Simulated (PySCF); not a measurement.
A species of formula C3H4O2 has this rotational fingerprint, computed with PBE0-D3(BJ)/def2-TZVP geometry optimisation, gas phase in PySCF 2.14.0:

* Rotational constants: A = 20911, B = 3201, C = 2776 MHz
* Dipole components: |μa| = 1.21 D, |μb| = 1.08 D, |μc| = 0.00 D
* Inertial defect: 0.00 u·Å²
* κ: -0.95

Question: Which structure is it? (One computed conformer of each.)
A. `[CH2:1]=[CH:2][C:3](=[O:4])[OH:5]` with C1–C2–C3–O4 -2°, C2–C3–O5–H 180°
B. `C1(=O)CCO1` (β–propiolactone)
C. `[CH2:1]=[CH:2][O:3][CH:4]=[O:5]` with C1–C2–O3–C4 -179°, C2–O3–C4–O5 0°

Answer: C. It is C=COC=O, a near-prolate asymmetric top, point group Cs. The candidates at the same level (rigid rotor, commonest isotopes):

```
   SMILES  A (MHz)  B (MHz)  C (MHz)  μa (D)  μb (D)  μc (D)  Δ (u·Å²)  point group                        rotor
  C=COC=O    20911     3201     2776    1.21    1.08    0.00      0.00           Cs  near-prolate asymmetric top
 O=C1CCO1    12592     5301     3917    3.77    1.89    0.00     -6.45           Cs               asymmetric top
C=CC(=O)O    11197     4295     3105    0.53    1.45    0.00     -0.02           Cs               asymmetric top
```

`C=CC(=O)O` has A 46 % too low; `O=C1CCO1` has B 66 % too high. In the right answer the mirror of this Cs structure is the ab plane, so μc vanishes by symmetry (the 0.01 D computed is a residue). No structure here is proved a minimum.

Cost: 3 timed runs behind this (PBE0-D3(BJ)/def2-TZVP geometry optimisation; inputs of 9 atoms) needed 54 s to 1.9 min of wall time each, on one thread of various Arm Neoverse and Intel Xeon processors. The hosts were shared with other jobs, which can slow a run.
